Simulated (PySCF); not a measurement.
The aim was a calculation of CH5Si, charge -1, singlet, at the geometry of the source list (in this run its highest filled SCF level lies above zero, so its values depend strongly on the basis, on diffuse functions most of all) with CASSCF(6,8)/cc-pVDZ (PySCF).

The PySCF input:
```python
from pyscf import gto, scf, mcscf
import numpy

mol = gto.M(
    atom='''
C     0.00000000    0.19874800   -0.78725300
Si    0.00000000    0.19874800    1.09291600
H     0.00000000   -0.82101400   -1.17915000
H    -0.88314000    0.70862900   -1.17915000
H     0.88314000    0.70862900   -1.17915000
H    -1.20484400   -0.49686900    1.61589500
H     1.20484400   -0.49686900    1.61589500
''',
    basis='cc-pvdz',
    charge=-1,
    verbose=3,
)

mf = scf.RHF(mol)
mf.kernel()
mc = mcscf.CASSCF(mf, 8, 7)
mc.fix_spin_(ss=0.0)
mc.kernel()
occ = numpy.linalg.eigvalsh(mc.fcisolver.make_rdm1(mc.ci, mc.ncas, mc.nelecas))[::-1]
ss = mc.fcisolver.spin_square(mc.ci, mc.ncas, mc.nelecas)[0]
print('natural occupations', occ.round(4), ' <S^2>', round(ss, 4))
```

Output, abridged:

```
converged SCF energy = -329.638410724852
Traceback (most recent call last):
  File "input.py", line 23, in <module>
  File "site-packages/pyscf/mcscf/mc1step.py", line 870, in kernel
  File "site-packages/pyscf/mcscf/casci.py", line 875, in check_sanity
  File "site-packages/pyscf/mcscf/casci.py", line 825, in ncore
AssertionError
```

**Question.** Find the mistake and give the fix.

**Answer.** The active electrons leave an odd number for the core. The run stops with an error: `AssertionError`. Mend: 6 active electrons.
```diff
 mf.kernel()
-mc = mcscf.CASSCF(mf, 8, 7)
+mc = mcscf.CASSCF(mf, 8, 6)
 mc.fix_spin_(ss=0.0)
```
The mended run converges to -329.69136 Eh.
